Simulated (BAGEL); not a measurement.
**C2H3ClO (SMILES ClC1CO1): B3LYP/6-31G(d) (density fitting with qzvpp-jkfit, spherical functions)**

Aim: the energy change on altering one bond length of C2H3ClO at B3LYP/6-31G* (density fitting with qzvpp-jkfit, spherical functions), from 2 runs. 

Program for the calculation: BAGEL 1.2.2.

3 further runs of the same task are left out: 2 that didn't finish, 1 set aside as unsound or not needed.

### 1 Starting point

The species is C2H3ClO (7 atoms), meant as a singlet with charge 0. As SMILES, `ClC1CO1`. Geometry: relaxed at PBE0-D4/def2-TZVP.

Bond lengths: Cl1–C2 1.755 Å, C2–C3 1.452 Å, C2–O4 1.384 Å, C3–O4 1.430 Å, C2–H5 1.085 Å, C3–H6 1.086 Å, C3–H7 1.086 Å. Some angles: Cl1–C2–C3 120.2°, Cl1–C2–O4 117.1°, C3–C2–O4 60.5°, C2–C3–O4 57.4°, C2–O4–C3 62.1°, Cl1–C2–H5 110.7°, C3–C2–H5 122.6°, O4–C2–H5 116.8°, C2–C3–H6 118.3°, C2–C3–H7 120.0°.

### 2 The energy at B3LYP/6-31G(d) (density fitting with qzvpp-jkfit, spherical functions)

input.json reads:

```json
{ "bagel": [

{
  "title": "molecule",
  "basis": "6-31gs.json",
  "df_basis": "qzvpp-jkfit",
  "angstrom": true,
  "geometry": [
    { "atom": "Cl", "xyz": [      -2.030400,       0.543000,      -0.035300 ] },
    { "atom": "C", "xyz": [      -0.390900,       0.144100,      -0.517600 ] },
    { "atom": "C", "xyz": [       0.620600,      -0.130100,       0.487800 ] },
    { "atom": "O", "xyz": [       0.028300,      -1.158600,      -0.310700 ] },
    { "atom": "H", "xyz": [      -0.154500,       0.587700,      -1.478700 ] },
    { "atom": "H", "xyz": [       0.321900,      -0.131100,       1.531400 ] },
    { "atom": "H", "xyz": [       1.666200,       0.077000,       0.277500 ] }
  ]
},

{ "title": "ks", "xc_func": "b3lyp" },

{ "title": "print", "file": "orbitals.molden", "orbitals": true }

]}
```

The basis set 6-31G* is read from a file made from the Basis Set Exchange's data (not shown).

Command:

```
$ BAGEL_NUM_THREADS=1 BAGEL input.json > input.out
```

Log:

```text
* using 1 threads per process

  ===============================================================
  ===============================================================

  *** Geometry ***

  { "atom" : "Cl", "xyz" : [     -3.836900,      1.026121,     -0.066707 ] },
  { "atom" : "C", "xyz" : [     -0.738694,      0.272310,     -0.978122 ] },
  { "atom" : "C", "xyz" : [      1.172764,     -0.245853,      0.921808 ] },
  { "atom" : "O", "xyz" : [      0.053479,     -2.189437,     -0.587138 ] },
  { "atom" : "H", "xyz" : [     -0.291963,      1.110592,     -2.794338 ] },
  { "atom" : "H", "xyz" : [      0.608303,     -0.247743,      2.893927 ] },
  { "atom" : "H", "xyz" : [      3.148662,      0.145509,      0.524399 ] },

  Number of auxiliary basis functions:      409

  Since a DF basis is specified, we compute 2- and 3-index integrals:
    o Being stored without compression. Storage requirement is 0.014 GB

  Number of basis functions:       66
  Number of electrons      :       40

    * METHOD: MOLECULE                             0.15

  *** Kohn-Sham DFT ***

    * Removing 13636 points whose weight is below 1.00e-10
    * Grid points: 90706

  === Nuclear Repulsion ===
   155.1993598516

       - DIIS with orbital gradients will be used.

  === KS iteration (b3lyp / 6-31gs.json) ===
      0       -589.00956422          0.15355841           0.22
      1       -561.70884047          0.21866721           0.21
      2       -590.59391686          0.17507705           0.21
      3       -611.45686682          0.06516191           0.21
      4       -612.95803376          0.03385725           0.21
      5       -613.28418485          0.01841307           0.21
      6       -613.35660870          0.00860769           0.21
      7       -613.37167021          0.00371851           0.21
      8       -613.37584121          0.00279264           0.21
      9       -613.37839196          0.00019940           0.21
     10       -613.37840752          0.00009064           0.21
     11       -613.37841164          0.00003500           0.21
     12       -613.37841204          0.00001083           0.21
     13       -613.37841206          0.00000722           0.21
     14       -613.37841207          0.00000036           0.21
     15       -613.37841207          0.00000013           0.21
     16       -613.37841207          0.00000006           0.21
     17       -613.37841207          0.00000002           0.21
     18       -613.37841207          0.00000001           0.21
    * SCF iteration converged.

    * Permanent dipole moment:
           (   -0.724174,    -0.499672,    -0.063354) a.u.

    * METHOD: KS                                   4.31

    * METHOD: PRINT                                0.01

  ===============================================================
```

Wall time 4.8 s (1 thread of Arm Neoverse V2, shared host); peak memory 0.3 GiB.

### 3 The distorted shape

calc.json reads:

```json
{ "bagel" : [

{
  "title" : "molecule",
  "basis" : "6-31gs.json",
  "df_basis" : "qzvpp-jkfit",
  "angstrom" : true,
  "geometry" : [
    { "atom" : "Cl", "xyz" : [   -1.940778,    0.543300,   -0.348420 ] },
    { "atom" : "C", "xyz" : [   -0.301278,    0.144400,   -0.830720 ] },
    { "atom" : "C", "xyz" : [    0.710222,   -0.129800,    0.174680 ] },
    { "atom" : "O", "xyz" : [    0.117922,   -1.158300,   -0.623820 ] },
    { "atom" : "H", "xyz" : [   -0.064878,    0.588000,   -1.791820 ] },
    { "atom" : "H", "xyz" : [    0.321900,   -0.131100,    1.531400 ] },
    { "atom" : "H", "xyz" : [    1.755822,    0.077300,   -0.035620 ] }
  ]
},
{
  "title" : "ks",
  "xc_func" : "b3lyp"
},
{
  "title" : "print",
  "file" : "orbitals.molden",
  "orbitals" : true
}

]}
```

The basis set 6-31G* is read from a file made from the Basis Set Exchange's data (not shown).

Command:

```
$ BAGEL_NUM_THREADS=1 BAGEL calc.json > calc.out
```

Log:

```text
* using 1 threads per process

  ===============================================================
  ===============================================================

  *** Geometry ***

  { "atom" : "Cl", "xyz" : [     -3.667539,      1.026688,     -0.658418 ] },
  { "atom" : "C", "xyz" : [     -0.569333,      0.272876,     -1.569833 ] },
  { "atom" : "C", "xyz" : [      1.342125,     -0.245286,      0.330097 ] },
  { "atom" : "O", "xyz" : [      0.222840,     -2.188870,     -1.178849 ] },
  { "atom" : "H", "xyz" : [     -0.122602,      1.111159,     -3.386049 ] },
  { "atom" : "H", "xyz" : [      0.608303,     -0.247743,      2.893927 ] },
  { "atom" : "H", "xyz" : [      3.318023,      0.146076,     -0.067312 ] },

  Number of auxiliary basis functions:      409

  Since a DF basis is specified, we compute 2- and 3-index integrals:
    o Being stored without compression. Storage requirement is 0.014 GB

  Number of basis functions:       66
  Number of electrons      :       40

    * METHOD: MOLECULE                             0.14

  *** Kohn-Sham DFT ***

    * Removing 13275 points whose weight is below 1.00e-10
    * Grid points: 91067

  === Nuclear Repulsion ===
   153.9749632785

       - DIIS with orbital gradients will be used.

  === KS iteration (b3lyp / 6-31gs.json) ===
      0       -589.12957458          0.15388384           0.23
      1       -562.23754128          0.21769438           0.23
      2       -590.96987372          0.17388159           0.23
      3       -611.33461754          0.06430499           0.22
      4       -612.84175861          0.03746667           0.22
      5       -613.23609723          0.01901452           0.22
      6       -613.30897855          0.01040059           0.22
      7       -613.32963839          0.00470246           0.22
      8       -613.33623827          0.00389707           0.22
      9       -613.34110709          0.00040080           0.22
     10       -613.34118144          0.00014927           0.22
     11       -613.34119225          0.00005837           0.22
     12       -613.34119327          0.00000470           0.22
     13       -613.34119327          0.00000410           0.22
     14       -613.34119328          0.00000036           0.22
     15       -613.34119328          0.00000032           0.22
     16       -613.34119328          0.00000005           0.22
     17       -613.34119328          0.00000002           0.22
     18       -613.34119328          0.00000002           0.22
     19       -613.34119328          0.00000001           0.22
    * SCF iteration converged.

    * Permanent dipole moment:
           (   -0.722251,    -0.485071,     0.033467) a.u.

    * METHOD: KS                                   4.77

    * METHOD: PRINT                                0.01

  ===============================================================
```

Run time: 5.1 s. Hardware: 1 thread of Arm Neoverse V2, shared host; peak memory 0.3 GiB.

### 4 What came out

Level: B3LYP/6-31G* (density fitting with qzvpp-jkfit, spherical functions).

```
                                                         quantity          value
                                        first shape: total energy  -613.37841 Eh
                                       first shape: dipole moment         2.24 D
                                         first shape: HOMO energy       -7.90 eV
                                         first shape: LUMO energy        0.87 eV
                                       first shape: HOMO–LUMO gap        8.77 eV
                                    distorted shape: total energy  -613.34119 Eh
                                   distorted shape: dipole moment         2.21 D
                                     distorted shape: HOMO energy       -7.92 eV
                                     distorted shape: LUMO energy        0.38 eV
                                   distorted shape: HOMO–LUMO gap        8.30 eV
energy change with the C3–H6 bond stretched from 1.086 to 1.411 Å       1.013 eV
```

In words: With the C3–H6 bond stretched from 1.086 to 1.411 Å the energy rises by 1.01 eV (23 kcal/mol). The first shape isn't relaxed at this level, so the change isn't measured from a minimum.
